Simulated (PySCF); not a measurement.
An unknown is described by computed data only.

Formula: C3H5ClO2.

| Property | Result |
| --- | --- |
| Rotational structure | rotational constants A, B, C: 8.357, 1.275, 1.173 GHz [GFN2-xTB] |
| UV, strongest line | among the 8 lowest singlet transitions: S8 at 8.10 eV (153 nm, f = 0.031) [TDDFT B3LYP/def2-SVPD] |
| Triplet | lowest triplet excitation (Tamm–Dancoff): 5.33 eV [TDA B3LYP/def2-SVPD] |
| UV, first state | lowest singlet excitation: 5.88 eV (211 nm, f = 0.002) [TDDFT B3LYP/def2-SVPD] |
| XPS | Cl2p3/2 206.3, C1s 292.7, C1s 293.1, C1s 295.2, O1s 538.5, O1s 540.1, Cl1s 2828.9 eV [ΔSCF SCAN, pcX-2 on the ionised atom, pcseg-1 elsewhere, spin-free X2C, 2p3/2 from a spin–orbit splitting computed afterwards within the 2p shell] |
| Polarisability | 59.0 au [B3LYP/def2-SVPD] |
| Dipole | 2.11 D [B3LYP/def2-SVPD] |

Electronic properties: PySCF, gas phase, density fitting. Levels stand in brackets. Isolated species at its GFN2-xTB geometry (one conformer only).

Q: Give a SMILES that accounts for the data.

A: Numbering: `[O:1]=[CH:2][O:3][CH2:4][CH2:5][Cl:6]`. Its formula, C3H5ClO2, gives 1 degree of unsaturation: 0 rings and 1 π bond in the structure found. The core levels belong to: Cl2p3/2 206.3 eV, alkyl chlorine [Cl6]; C1s 292.7 eV, sp3 C–Cl carbon [C5]; C1s 293.1 eV, sp3 carbon bound to oxygen [C4]; C1s 295.2 eV, ester carbonyl carbon [C2]; O1s 538.5 eV, ester carbonyl oxygen [O1]; O1s 540.1 eV, ester single-bonded oxygen [O3]; Cl1s 2828.9 eV, alkyl chlorine [Cl6]. The optimised geometry has point group C1 and is an asymmetric top. Structure: `O=COCCCl`. Computed isomers that give other values at the same levels: `COCC(=O)Cl` (lowest singlet excitation: 4.90 eV (253 nm, f = 0.001)). The assignments are read from this structure; whether some other isomer fits the data as well wasn't checked.

Shape of the structure used: `[O:1]=[CH:2][O:3][CH2:4][CH2:5][Cl:6]`: O1–C2–O3–C4 -1°, C2–O3–C4–C5 77°, O3–C4–C5–Cl6 172°.

Run times: 3 timed runs behind this (inputs of 11 atoms) took 24 to 76 s of wall time each, on one thread (processor not recorded).
